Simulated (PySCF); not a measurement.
Molecule: ethyl vinyl ether, C$_{4}$H$_{8}$O.

Numbering as in the mapped SMILES `[CH2:1]=[CH:2][O:3][CH2:4][CH3:5]`. Each H is labelled by its parent atom. Ha(C1) is cis to O3; Hb(C1) is trans to O3.

Geometry PBE0-D3(BJ)/def2-SVP throughout; GIAO in PySCF 2.14.0 with density-fitted response routines, gas phase, one conformer, non-relativistic; equivalent atoms averaged; basis pcSseg-2.

For orientation, LC-wPBE gives these shifts δ (against TMS, H2O at the same level): C2 170.1, C1 93.6, C4 64.6, C5 16.5, O3 128.3, H(C2) 6.87, Ha(C1) 4.16, H(C4) 3.49, H(C5) 1.29 ppm.

A run gave: C2 165.4, C1 89.7, C4 63.5, C5 17.1, O3 128.6, H(C2) 6.81, Ha(C1) 4.08, H(C4) 3.45, H(C5) 1.31 ppm (shifts δ (against TMS, H2O at the same level)).

Task: Which functional was used in that run?
A. B3LYP
B. PBE
C. HF
D. KT2
E. BHandHLYP

Result: E. O3 tells them apart best: BHandHLYP gives 128.6, KT2 gives 154.1, PBE gives 164.5, HF gives 96.5, B3LYP gives 149.8 ppm.

Run times: 6 timed runs behind this (inputs of 13 atoms) took 13 to 62 s of wall time each (median 38 s), on one thread (processor not recorded). Among them: HF/pcSseg-2 NMR shielding, 13 s; LC-wPBE/pcSseg-2 NMR shielding, 62 s. This isn't a like-for-like benchmark.
